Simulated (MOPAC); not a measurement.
# MNDOD run of C2H4Si (ethynylsilane)

Wanted: a geometry optimisation of C2H4Si (ethynylsilane). 

The calculation is run with MOPAC 23.2.5.

11 further runs of the same task are left out: 11 set aside as unsound or not needed.

### Step 1. The molecule

C2H4Si: 7 atoms, total charge 0, spin state singlet. SMILES: `C#C[SiH3]`. All atoms were displaced at random from a relaxed shape. The run starts from this shape.

Bond lengths: C1–C2 1.207 Å, C2–Si3 1.802 Å, C1–H4 1.070 Å, Si3–H5 1.480 Å, Si3–H6 1.479 Å, Si3–H7 1.499 Å. Angles: C1–C2–Si3 178.7°, C2–C1–H4 177.7°, C2–Si3–H5 109.5°, C2–Si3–H6 111.6°, C2–Si3–H7 109.5°, H5–Si3–H6 109.6°, H5–Si3–H7 107.2°, H6–Si3–H7 109.3°.

### Step 2. A geometry optimisation at MNDOD

File calc.mop:

```
MNDOD CYCLES=300 PRECISE GNORM=0.05 GRADIENTS DISP AUX(PRECISION=6) T=10M THREADS=1
C2H4Si
C#C[SiH3]
C -0.589139 1 -1.870175 1 0.178767 1
C -0.216087 1 -0.728217 1 0.059892 1
Si 0.311382 1 0.988125 1 -0.090798 1
H -0.881190 1 -2.895603 1 0.273352 1
H -0.080063 1 1.510331 1 -1.419350 1
H -0.278917 1 1.835511 1 0.968464 1
H 1.806828 1 1.061094 1 -0.008308 1
```

On the command line:

```sh
mopac calc.mop
```

calc.out:

```text
MOPAC v23.2.5
MNDOD CALCULATION RESULTS
[...]
 *  GNORM      - EXIT WHEN GRADIENT NORM DROPS BELOW 0.050
[...]
           Empirical Formula: C2 H4 Si  =     7 atoms
      MOLECULAR POINT GROUP   :   C1
[...]
 CYCLE:     1 TIME:   0.008 TIME LEFT: 10.00M  GRAD.:    64.978 HEAT:  49.11750
[...]
 CYCLE:    25 TIME:   0.000 TIME LEFT: 10.00M  GRAD.:     0.041 HEAT:  44.97602
[...]
     SCF FIELD WAS ACHIEVED
[...]
                              SUM =         44.97602 KCAL/MOL = FINAL HEAT OF FORMATION
          TOTAL ENERGY            =       -397.04592 EV
          ELECTRONIC ENERGY       =      -1042.09789 EV
          CORE-CORE REPULSION     =        645.05197 EV
          COSMO AREA              =        108.89 SQUARE ANGSTROMS
          COSMO VOLUME            =         94.81 CUBIC ANGSTROMS
          GRADIENT NORM           =          0.04138          =       0.01564 PER ATOM
          IONIZATION POTENTIAL    =         11.541421 EV
          HOMO LUMO ENERGIES (EV) =        -11.541  1.205
          NO. OF FILLED LEVELS    =          8
          MOLECULAR WEIGHT        =         56.1391         POINT GROUP:  C3v
[...]
                             CARTESIAN COORDINATES
   1    C       -0.578180892    -1.862892450     0.176727689
   2    C       -0.217738418    -0.718163842     0.065840332
   3   Si        0.318170121     0.983496406    -0.098818561
   4    H       -0.893196791    -2.863886172     0.273603201
   5    H       -0.075854950     1.499626823    -1.352945711
   6    H       -0.256664749     1.776249917     0.918789694
   7    H        1.724414150     1.063931442     0.003555222
           Empirical Formula: C2 H4 Si  =     7 atoms
      MOLECULAR POINT GROUP   :   C3v
[...]
              NET ATOMIC CHARGES AND DIPOLE CONTRIBUTIONS
  ATOM NO.   TYPE          CHARGE      No. of ELECS.   s-Pop       p-Pop       d-Pop
    1          C          -0.012879        4.0129     1.24093     2.77195
    2          C          -0.466004        4.4660     1.31544     3.15056
    3         Si           1.244687        2.7553     0.94900     1.59645     0.20986
    4          H           0.153854        0.8461     0.84615
    5          H          -0.306544        1.3065     1.30654
    6          H          -0.306567        1.3066     1.30657
    7          H          -0.306548        1.3065     1.30655
 DIPOLE           X         Y         Z       TOTAL
 POINT-CHG.    -0.284    -0.904     0.087     0.952
 HYBRID        -0.231    -0.733     0.071     0.771
 SUM           -0.515    -1.637     0.158     1.723
[...]
 * JOB ENDED NORMALLY *
[...]
```

Run time: 0.1 s. Hardware: 1 thread of Arm Neoverse N1, shared host.

Step by step:

```
step  energy from the first frame kept (eV)  largest force (eV/Å)
   0                                 0.0000                1.5869
   1                                -0.1006                3.3462
   2                                -0.1306                2.6922
   3                                -0.1665                0.6566
   4                                -0.1731                0.9110
   5                                -0.1778                0.2347
   6                                -0.1787                0.1429
   7                                -0.1792                0.0349
   8                                -0.1794                0.0524
   9                                -0.1795                0.0154
  10                                -0.1795                0.0136
  11                                -0.1795                0.0079
  12                                -0.1795                0.0085
  13                                -0.1796                0.0086
  14                                -0.1796                0.0085
  15                                -0.1796                0.0065
  16                                -0.1796                0.0055
  17                                -0.1796                0.0039
  18                                -0.1796                0.0026
  19                                -0.1796                0.0018
  20                                -0.1796                0.0020
  21                                -0.1796                0.0023
  22                                -0.1796                0.0024
  23                                -0.1796                0.0018
  24                                -0.1796                0.0010
```

After the run. Bond lengths: C1–C2 1.205 Å, C2–Si3 1.792 Å, C1–H4 1.054 Å, Si3–H5 1.412 Å, Si3–H6 1.412 Å, Si3–H7 1.412 Å. Angles: C1–C2–Si3 180.0°, C2–C1–H4 180.0°, C2–Si3–H5 110.2°, C2–Si3–H6 110.2°, C2–Si3–H7 110.2°, H5–Si3–H6 108.7°, H5–Si3–H7 108.7°, H6–Si3–H7 108.7°.

### Step 3. Summary of results

Level: MNDOD.

| quantity | value |
| --- | --- |
| total energy at the end | -14.59117 Eh |
| dipole moment | 1.72 D |
| HOMO energy | -11.54 eV |
| LUMO energy | 1.21 eV |
| HOMO–LUMO gap | 12.75 eV |
| heat of formation | 45.0 kcal/mol |

At the final geometry: Bond lengths: C1–C2 1.205 Å, C2–Si3 1.792 Å, C1–H4 1.054 Å, Si3–H5 1.412 Å, Si3–H6 1.412 Å, Si3–H7 1.412 Å. Angles: C1–C2–Si3 180.0°, C2–C1–H4 180.0°, C2–Si3–H5 110.2°, C2–Si3–H6 110.2°, C2–Si3–H7 110.2°, H5–Si3–H6 108.7°, H5–Si3–H7 108.7°, H6–Si3–H7 108.7°. The optimisation took 24 steps and changed the energy by -0.180 eV.
